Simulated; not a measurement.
in.yaml

```yaml
crystal:
  periodic: [false, false, false]
  atoms:
    - {symbol: Si, position_ang: [0.000000, -0.057627, 1.115441]}
    - {symbol: Al, position_ang: [0.000000, 0.012533, -1.193907]}
    - {symbol: H, position_ang: [0.000000, 1.270227, 0.878761]}
basis:
  gaussian: {orbitals: aug-cc-pVDZ}
magnetization: {spin_polarized: true, initial_magnetization: 0}
hamiltonian: {pseudopotentials: {relativity: none}}
correlation: {method: bccd, electrons: valence}
frozen_core: true
```

```sh
$ dft run in.yaml --threads 1 --pin off --events-out ev --progress --plain --max-ram 2393MiB
```

(1) One thing in this input was set wrong on purpose, beside settings that are merely unusual. What is the gravest fault, and what does the program do?

Answers

(1) Unknown input key. How the run ends: refused.
```
Error: YAML parse error: error: line 12 column 1: unknown field `frozen_core`, expected one of crystal, accuracy, basis, kpoints, hamiltonian, magnetization, projection, total_charge, correlation, batch, efield, external_charges, scf, relax, neb, saddle, md, ramp, phonons, dielectric, real_time, elastic, magnetic_configurations, gw, evaluate, workflow, output, checkpoint, execution
  --> <input>:12:1
   |
10 | hamiltonian: {pseudopotentials: {relativity: none}}
11 | correlation: {method: bccd, electrons: valence}
12 | frozen_core: true
   | ^ unknown field `frozen_core`, expected one of crystal, accuracy, basis, kpoints, hamiltonian, magnetization, projection, total_charge, correlation, batch, efield, external_charges, scf, relax, neb, saddle, md, ramp, phonons, dielectric, real_time, elastic, magnetic_configurations, gw, evaluate, workflow, output, checkpoint, execution
```

Run time: the BCCD/aug-cc-pVDZ run behind this (3 atoms in its input) lasted 0.03 s of wall time on one thread of Arm Neoverse V1. The host was shared with other jobs. The program was a development build.
